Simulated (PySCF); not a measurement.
HOMO–LUMO gap of the Kohn–Sham levels of organic and small non-metal molecules, at PBE and at PBE0.

Values in eV, from PySCF. Where two bases are given, the first is that of PBE. PBE0 is a level with its own limits.

```json
[
 {"system": "acetaldehyde singlet", "basis": "def2-TZVP", "PBE": "4.00", "PBE0": "6.84", "PBE − PBE0": "-2.84"},
 {"system": "heptafluoropropane singlet", "basis": "def2-TZVP", "PBE": "8.67", "PBE0": "11.72", "PBE − PBE0": "-3.06"},
 {"system": "2-heptanone singlet", "basis": "def2-SVP", "PBE": "4.02", "PBE0": "6.83", "PBE − PBE0": "-2.81"},
 {"system": "trans-dichloroethylene singlet", "basis": "def2-TZVP", "PBE": "4.53", "PBE0": "6.66", "PBE − PBE0": "-2.13"},
 {"system": "hexane singlet", "basis": "def2-SVP", "PBE": "8.22", "PBE0": "10.47", "PBE − PBE0": "-2.25"},
 {"system": "carbonyl sulfide singlet", "basis": "def2-TZVP", "PBE": "5.60", "PBE0": "7.80", "PBE − PBE0": "-2.20"},
 {"system": "diethyl ether singlet", "basis": "def2-TZVP", "PBE": "6.24", "PBE0": "8.60", "PBE − PBE0": "-2.37"},
 {"system": "cyclooctane singlet", "basis": "def2-SVP", "PBE": "7.72", "PBE0": "9.96", "PBE − PBE0": "-2.24"},
 {"system": "dibenzothiophene singlet", "basis": "def2-SVP", "PBE": "3.46", "PBE0": "5.16", "PBE − PBE0": "-1.71"},
 {"system": "1-butanol singlet", "basis": "def2-TZVP", "PBE": "6.34", "PBE0": "8.89", "PBE − PBE0": "-2.55"},
 {"system": "tert-butylamine singlet", "basis": "def2-TZVP", "PBE": "5.36", "PBE0": "7.63", "PBE − PBE0": "-2.27"},
 {"system": "1,3,5-triazine singlet", "basis": "def2-TZVP", "PBE": "3.83", "PBE0": "6.44", "PBE − PBE0": "-2.62"},
 {"system": "C=Cc1ccc(OCC)cc1 singlet", "basis": "def2-SVP", "PBE": "3.46", "PBE0": "5.26", "PBE − PBE0": "-1.81"},
 {"system": "c1ccc(Cc2ccsc2)cc1 singlet", "basis": "def2-SVP", "PBE": "4.44", "PBE0": "6.33", "PBE − PBE0": "-1.89"},
 {"system": "COC(=O)CCO singlet", "basis": "def2-TZVP", "PBE": "5.30", "PBE0": "8.05", "PBE − PBE0": "-2.76"},
 {"system": "N/C=C\\N singlet", "basis": "def2-TZVP", "PBE": "4.01", "PBE0": "6.02", "PBE − PBE0": "-2.01"},
 {"system": "C#CCc1ccco1 singlet", "basis": "def2-TZVP", "PBE": "4.64", "PBE0": "6.61", "PBE − PBE0": "-1.96"},
 {"system": "C#C/C=C\\C singlet", "basis": "def2-TZVP", "PBE": "4.21", "PBE0": "6.18", "PBE − PBE0": "-1.97"},
 {"system": "OCS singlet", "basis": "def2-TZVP", "PBE": "5.28", "PBE0": "7.52", "PBE − PBE0": "-2.24"},
 {"system": "FS(F)(F)(F)(F)F singlet", "basis": "def2-TZVP", "PBE": "6.38", "PBE0": "9.91", "PBE − PBE0": "-3.53"},
 {"system": "CSc1ccc(C#N)cc1 singlet", "basis": "def2-SVP", "PBE": "3.38", "PBE0": "5.16", "PBE − PBE0": "-1.77"}
]
```

Problem. What do these rows say about the size and sign of the difference from PBE0?

Solution. The mean difference from PBE0 is -2.33 eV (median -2.24) and the mean absolute one 2.33 eV (median 2.24); PBE lies above in 0 and below in 21 of 21 cases. It is closest for dibenzothiophene singlet (-1.71), CSc1ccc(C#N)cc1 singlet (-1.77), C=Cc1ccc(OCC)cc1 singlet (-1.81) and furthest off for FS(F)(F)(F)(F)F singlet (-3.53), heptafluoropropane singlet (-3.06), acetaldehyde singlet (-2.84).
